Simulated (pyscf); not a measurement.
Elementary routes open to `[SnH4]` + `[NH3]` in the gas phase (singlet surface):
A. `[NH2][SnH3]` + `[H][H]` (H–Sn, H–N broken; N–Sn, H–H formed)
B. `[SnH2]` [singlet] + `[NH3]` + `[H][H]` (H–Sn, H–Sn, H–N broken; H–N, H–H formed)

Optimised with ωB97X-D3(BJ)/def2-SVP in PySCF.

Problem. Rank the routes by free-energy barrier at 900 K, lowest first, for ωB97M-D3(BJ)/def2-TZVP energies (ideal gas, 1 atm, RRHO with modes under 100 cm⁻¹ raised to 100, one conformer, R ln 2 for chiral ones without a mode under 150 cm⁻¹).

Solution. B (2.58 eV), A (2.90 eV)

Route B is the fastest of these, ahead of the next by 0.32 eV. The most stable products are those of B (ΔG = -0.37 eV), so kinetics and thermodynamics agree. At 298 K B is still the fastest. A: On the reactant side the descent ends in a complex (not fully relaxed), 0.18 eV under the separated species and 1.97 eV under the saddle at ωB97X-D3(BJ)/def2-TZVP. B: On the product side the descent ends in a bound adduct, 0.40 eV under the separated species and 0.78 eV under the saddle at ωB97X-D3(BJ)/def2-TZVP. Only these routes are compared; each barrier is that of the saddle found, and lower ones may exist. Elements past Kr carry the def2 core potentials, without spin-orbit coupling.
